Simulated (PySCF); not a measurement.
**[CF3]− (SMILES F[C-](F)F): CCSDT/STO-3G**

Aim: the vertical ionisation energy of [CF3]− at CCSDT/STO-3G, from 2 runs. 

The results are computed with PySCF 2.14.0.

8 further runs of the same task are left out: 8 set aside as unsound or not needed.

## Step 1: Starting point

[CF3]−: 4 atoms, total charge -1, spin state singlet. SMILES: `F[C-](F)F`. The coordinates come from a PBE0-D4/def2-TZVPD relaxation.

Bond lengths: F1–C2 1.420 Å, C2–F3 1.420 Å, C2–F4 1.420 Å. Angles: F1–C2–F3 100.0°, F1–C2–F4 100.0°, F3–C2–F4 100.0°.

## Step 2: A single-point energy at CCSDT/STO-3G

job.py reads:

```python
from pyscf import gto, cc

mol = gto.Mole()
mol.atom = 'F -1.222100 0.038800 0.331900; C -0.066700 -0.100500 -0.481500; F 0.670200 -1.034400 0.293700; F 0.618700 1.096100 -0.144200'
mol.charge = -1
mol.verbose = 3
mol.basis = 'sto-3g'
mol.max_memory = 1860
mol.build()

mf = mol.RHF()
mf.conv_tol = 1e-10
mf.kernel()
if not mf.converged:
    mf = mf.newton().run(mf.mo_coeff, mf.mo_occ)

mycc = cc.CCSDT(mf, frozen=4)
mycc.kernel()
e_tot = mycc.e_tot
print('Final energy', e_tot)
```

Started as:

```console
$ OMP_NUM_THREADS=1 python job.py
```

Standard output:

```text
converged SCF energy = -331.316349577863
_make_eris_incore_RCCSDT

WARN: A large `blksize` is being used, which may cause large memory consumption
      for storing contraction intermediates. If memory is sufficient, consider using
      `pyscf.cc.rccsdt_highm.RCCSDT` instead.

RCCSDT converged
E(RCCSDT) = -331.4170895174881   E_corr = -0.1007399396250521
E_corr(same-spin) = -0.010603504381492
E_corr(oppo-spin) = -0.0901364352435601
Final energy -331.4170895174881
```

It took 1.9 s on 1 thread of Arm Neoverse V2, shared host; peak memory 0.12 GiB.

## Step 3: Doublet neutral CF3, same level

run.py reads:

```python
from pyscf import gto, scf, cc

mol = gto.M(
    atom='''
F       -1.222100       0.038800       0.331900
C       -0.066700      -0.100500      -0.481500
F        0.670200      -1.034400       0.293700
F        0.618700       1.096100      -0.144200
''',
    verbose=3,
    spin=1,
    max_memory=1860,
    charge=0,
    basis='sto-3g',
)

mf = scf.UHF(mol)
mf.conv_tol = 1e-10
mf.kernel()
if not mf.converged:
    mf = mf.newton().run(mf.mo_coeff, mf.mo_occ)

mycc = cc.CCSDT(mf, frozen=4)
mycc.kernel()
energy = mycc.e_tot
print(f'total energy: {energy:.8f} hartree')
```

Started as:

```console
$ OMP_NUM_THREADS=1 python run.py
```

Standard output:

```text
converged SCF energy = -331.442741890502  <S^2> = 0.7597837  2S+1 = 2.0097599
_make_eris_incore_UCCSDT

WARN: A large `blksize_v_aaa` is being used, which may cause large memory consumption
      for storing contraction intermediates. If memory is sufficient, consider using
      `pyscf.cc.uccsdt_highm.UCCSDT` instead.

WARN: A large `blksize_v_aab` is being used, which may cause large memory consumption
      for storing contraction intermediates. If memory is sufficient, consider using
      `pyscf.cc.uccsdt_highm.UCCSDT` instead.

UCCSDT converged
E(UCCSDT) = -331.5831338027406   E_corr = -0.1403919122386673
E_corr(same-spin) = -0.0230528902122449
E_corr(oppo-spin) = -0.117339022026422
total energy: -331.58313380 hartree
```

Run time: 3.6 s. Hardware: 1 thread of Arm Neoverse V2, shared host; peak memory 0.11 GiB.

## Step 4: Summary of results

Level: CCSDT/STO-3G, 4 core orbitals frozen.

| quantity | value |
| --- | --- |
| singlet [CF3]−: total energy | -331.41709 Eh |
| singlet [CF3]−: HOMO energy (Hartree–Fock orbitals) | 2.70 eV |
| singlet [CF3]−: LUMO energy (Hartree–Fock orbitals) | 25.45 eV |
| singlet [CF3]−: HOMO–LUMO gap (to an unbound level, set by the basis) | 22.74 eV |
| singlet [CF3]−: correlation energy (4 core orbitals frozen) | -100.7 mEh |
| singlet [CF3]−: T1 diagnostic | 0.008 |
| doublet neutral CF3: total energy | -331.58313 Eh |
| doublet neutral CF3: dipole moment (Hartree–Fock density) | 1.06 D |
| doublet neutral CF3: HOMO energy (Hartree–Fock orbitals) (highest over α and β) | -10.69 eV |
| doublet neutral CF3: LUMO energy (Hartree–Fock orbitals) (lowest over α and β) | 4.31 eV |
| doublet neutral CF3: correlation energy (4 core orbitals frozen) | -140.4 mEh |
| doublet neutral CF3: ⟨S²⟩ of the reference determinant | 0.760 |
| doublet neutral CF3: T1 diagnostic | 0.018 |
| vertical detachment energy (to the doublet neutral) | -4.518 eV |

The species is unbound against losing an electron at this level, by 4.52 eV (−436 kJ/mol); missing correlation or diffuse functions can give that sign where the real anion is bound. In a minimal basis such a difference can be off by several eV, whatever the method. Mulliken charges (singlet [CF3]−) of the mean-field density run from -0.33 on F3 to -0.02 on C2; they depend strongly on the basis. The HOMO (singlet [CF3]−) lies at positive energy, 2.70 eV: the electron is unbound at this level or held by a compact basis; values depend on the basis.
